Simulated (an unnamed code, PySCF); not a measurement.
Species: pyrazole, C$_{3}$H$_{4}$N$_{2}$ (charge 0, singlet). SMILES: c1cn[nH]c1
Geometry: optimised at B3LYP-D3(BJ)/def2-TZVP (unnamed code).


Wanted: enthalpy of formation at 298 K (from the atomisation energy, B3LYP-D3(BJ)/def2-TZVP harmonic zero-point and thermal terms from PySCF, and the atoms' enthalpies of formation in the G2/97 table; no spin-orbit terms, and no core term in the frozen-core levels), in kcal/mol. Cores are frozen in the correlated levels unless marked. UHF or UKS for open shells. No spin-orbit coupling. No relativistic terms. The coupled-cluster limit lacks core correlation, which all-electron functionals hold. Basis-set limits of correlation are two-point, X^-3; Hartree-Fock from the larger set (for Q and 5 zeta extrapolated as (X+1)exp(-9√X)). The bracket is a focal-point correction in the basis named.

Measured: 42.9 kcal/mol (CRC Handbook, as tabulated in the package chemicals); it holds spin-orbit and relativistic effects, which these rows lack, and core correlation, which the frozen-core levels lack. This is an older compilation, not checked against later work.

Question: Rank these levels by their absolute error against the measured value, smallest first: HF/aug-cc-pVTZ (unnamed code); wB97X-V/def2-TZVPD (unnamed code); CCSD/aug-cc-pVTZ (unnamed code); HF/cc-pVQZ (unnamed code); MP2/aug-cc-pVDZ (unnamed code).

Answer: wB97X-V/def2-TZVPD (36.8 kcal/mol, error -6.1), MP2/aug-cc-pVDZ (88.6 kcal/mol, error 45.7), CCSD/aug-cc-pVTZ (93.2 kcal/mol, error 50.3), HF/cc-pVQZ (353.7 kcal/mol, error 310.8), HF/aug-cc-pVTZ (355.0 kcal/mol, error 312.1)
